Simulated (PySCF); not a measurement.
CH5O, charge +2, quartet, geometry from GFN2-xTB of the parent state (a state made from the parent by changing its charge; the spin is typed, not shown lowest).

Here is a job for PySCF.
```python
from pyscf import gto, scf, mp

mol = gto.Mole()
mol.atom = '''
    C    -0.01927668    0.75112854    0.00090995
    O    -0.01945091   -0.71002909    0.07309383
    H    -1.05393514    1.08479565    0.06211764
    H     0.89956319   -1.05604335    0.06619891
    H     0.52546643    1.12435414    0.86667889
    H     0.43988827    1.11244731   -0.91822338
    H    -0.53971541   -1.09209225   -0.66698245
'''
mol.basis = '3-21g'
mol.charge = 2
mol.spin = 3
mol.verbose = 5
mol.build()

mf = scf.UHF(mol)
mf.kernel()

pt = mp.MP2(mf)
pt.kernel()
print('E(MP2) = %.10f' % pt.e_tot)
```

Task: Predict the MP2 correlation energy from MP2/3-21G in PySCF.

Result: -0.1813 Eh

Task: Estimate the SCF-reference HOMO energy that MP2/3-21G returns for this input.

Result: -20.18 eV

Task: Estimate the total energy that MP2/3-21G returns for this input.

Result: -113.7804 Eh

These values belong to the state on which the SCF converged, which isn't shown to be the lowest.
